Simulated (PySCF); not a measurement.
Compound: C₆H₁₀.
Geometry (GFN2-xTB, normal-mode sample at 300 K, Å), atoms numbered from 1 in this order:
```xyz
16
C6H10 angstrom
C      1.0753    0.9823    0.4543
C      1.4138   -0.4823    0.0916
C      0.1717   -0.6231   -0.7867
C     -1.1495   -1.0362   -0.1154
C     -1.3641    0.3997    0.4139
C     -0.1603    0.8395   -0.4831
H      1.7879    1.7957    0.1239
H      0.8729    1.2378    1.5158
H      2.3843   -0.5575   -0.5086
H      1.4263   -1.0725    0.9703
H      0.3307   -1.0773   -1.8073
H     -0.8727   -1.7556    0.6156
H     -2.0173   -1.3326   -0.7449
H     -1.2112    0.5711    1.4955
H     -2.3112    0.7453   -0.0152
H     -0.3312    1.7059   -1.1857
```

Method used: PySCF, TDDFT CAM-B3LYP/def2-SVPD, vertical, gas phase, core orbitals frozen in the response. This is a thermally displaced structure (GFN2-xTB, normal-mode sample at 300 K), isolated molecule.

Ground-to-excited transition dipoles (e·a0, same axes as the geometry; the sign carries no meaning), for the states with f of 0.002 or more among the lowest 5:

```csv
state,E (hartree),μx,μy,μz
S2,0.2794,-0.048,0.267,-0.157
S3,0.2867,-0.245,-0.088,0.002
S5,0.2955,0.002,-0.194,-0.046
```

Problem. What oscillator strength does each state have?

Solution. f = (2/3) ΔE |μ|² with ΔE in hartree (27.2114 eV).

| state | \|μ\|² (au) | \|μ\| (D) | f |
| --- | --- | --- | --- |
| S2 | 0.098 | 0.80 | 0.018 |
| S3 | 0.068 | 0.66 | 0.013 |
| S5 | 0.040 | 0.51 | 0.008 |

Problem. What angle do the transition dipoles of S2 and S3 make?

Solution. |cos θ| = |μa·μb| / (|μa| |μb|) = 0.15, so θ ≈ 82° (taken between 0 and 90°, since the signs are arbitrary).

Problem. What peak molar absorption coefficient would the strongest computed level give as a lone Gaussian band 0.3 eV wide at half height?

Solution. ε(max) = 2.175×10⁸ f / FWHM, with the width in cm⁻¹. S2: 2.175×10⁸ × 0.0183 / 2420 ≈ 1600 L mol⁻¹ cm⁻¹.

Without π bonds the low states may be Rydberg-like; a valence basis with one diffuse set may place them up to an eV too high.

Run time: the TDDFT CAM-B3LYP/def2-SVPD run behind this (16 atoms in its input) took 28 s (wall time) on one thread (processor not recorded).
